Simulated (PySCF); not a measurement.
Gas-phase reaction: 2 SiH₂Cl₂ + 2 C₄H₆ (cyclic) → 2 vinylsilane + C₂Cl₄ + 2 CH₂

Computed with PySCF and rigid-rotor harmonic-oscillator thermochemistry at 1 bar. † marks an energy on the PBE0/def2-TZVP geometry and frequencies; other levels use their own. MP2 freezes the core. 6-31G* has spherical d functions here. Open shells (unrestricted): CH₂ (multiplicity 3); the rest are closed-shell singlets. B3LYP is the form with VWN-RPA correlation. MP2 isn't extrapolated to the basis-set limit.

| level | ΔH°(298 K), kJ |
|---|---|
| B3LYP/6-31G* | [?] |
| HF/def2-TZVP† | [?] |
| MP2/def2-TZVPP† | 1268 |
| PBE/def2-SVP | 1251 |
| PBE/def2-TZVP† | 1232 |

Problem. Fill in the missing entries.

Solution. 
- B3LYP/6-31G*, ΔH°(298 K), kJ: 1225
- HF/def2-TZVP†, ΔH°(298 K), kJ: 1015
